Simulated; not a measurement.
Input file:

```yaml
crystal:
  periodic: [false, false, false]
  atoms:
    - {symbol: Mg, position_ang: [-0.100057, 0.000000, 0.000000]}
    - {symbol: H, position_ang: [1.206368, 0.000000, -1.231113]}
    - {symbol: H, position_ang: [1.206368, 0.000000, 1.231113]}
basis:
  gaussian: {orbitals: cc-pVDZ}
total_charge: 1
magnetization: {spin_polarized: false, initial_magnetization: 1}
correlation: {method: ccsd, electrons: all}
accuracy: high
scf: {lower_state_search: off}
```

```sh
$ dft run in.yaml --threads 1 --pin off --events-out ev --progress --plain --max-ram 2393MiB
```

The program prints:

```
these checks for a lower state are left out or cut short: stability, starts, cluster_reference, orbital_swaps, neighbouring_geometries, increment
564 factors; integrals over basis functions are off by at most 3.2e-9 eV
mean field evaluation 1: about -5452.5699 eV, gradient 4.1e0 eV
mean field evaluation 2: about -5452.5880 eV, gradient 4.1e0 eV
mean field evaluation 4: about -5452.7265 eV, gradient 1.5e-1 eV
mean field evaluation 8: about -5452.7267 eV, gradient 5.9e-5 eV
mean field evaluation 16: about -5452.7267 eV, gradient 6.2e-7 eV
mean field -5452.72672637 eV, -200.3840112032 hartree, gradient 1.9e-8 eV, S^2 0.750000; 0 other end points of the search recorded, 0 dependent functions left out
reference -5452.72672637 eV, -200.3840112032 hartree; 7, 6 occupied and 21, 22 virtual orbitals, 564 factors
second order -1.03639572 eV of doubles, -0.19589040 eV of singles
cycle   1  -1.43841028 eV  change   -2.9e-1 eV  update   6.0e-2
cycle   2  -1.63386251 eV  change   -2.0e-1 eV  update   3.0e-2
cycle   3  -1.64597195 eV  change   -1.2e-2 eV  update   1.1e-2
cycle   4  -1.65548735 eV  change   -9.5e-3 eV  update   5.4e-3
cycle   5  -1.65496441 eV  change    5.2e-4 eV  update   3.1e-3
cycle   6  -1.65737034 eV  change   -2.4e-3 eV  update   1.5e-3
cycle   7  -1.65813653 eV  change   -7.7e-4 eV  update   4.3e-4
cycle   8  -1.65789306 eV  change    2.4e-4 eV  update   1.2e-4
cycle   9  -1.65795536 eV  change   -6.2e-5 eV  update   4.9e-5
cycle  10  -1.65796219 eV  change   -6.8e-6 eV  update   2.3e-5
cycle  11  -1.65797219 eV  change   -1.0e-5 eV  update   7.1e-6
cycle  12  -1.65796990 eV  change    2.3e-6 eV  update   1.9e-6
cycle  13  -1.65797048 eV  change   -5.8e-7 eV  update   6.1e-7
cycle  14  -1.65797062 eV  change   -1.4e-7 eV  update   2.5e-7
cycle  15  -1.65797031 eV  change    3.1e-7 eV  update   1.2e-7
cycle  16  -1.65797033 eV  change   -2.0e-8 eV  update   3.4e-8
cycle  17  -1.65797033 eV  change    5.3e-9 eV  update   2.0e-8
cycle  18  -1.65797044 eV  change   -1.1e-7 eV  update   5.4e-8
cycle  19  -1.65797051 eV  change   -6.9e-8 eV  update   2.9e-8
cycle  20  -1.65797052 eV  change   -6.5e-9 eV  update   1.2e-8
cycle  21  -1.65797051 eV  change   9.7e-10 eV  update   4.5e-9
cycle  22  -1.65797052 eV  change   -3.2e-9 eV  update   1.4e-9
cycle  23  -1.65797052 eV  change  -9.3e-10 eV  update  4.0e-10
WARN: these amplitudes may be one of several solutions (largest doubles amplitude 0.12, level shift 1.87 eV)
Total energy: -5454.38469689 eV, -200.4449404959 hartree
Checks for a lower state left out: stability, starts, cluster_reference, orbital_swaps, neighbouring_geometries, increment
```

Ran on 1 thread of Arm Neoverse V1, shared host: 0.82 s wall, 0.09 GiB peak host memory.
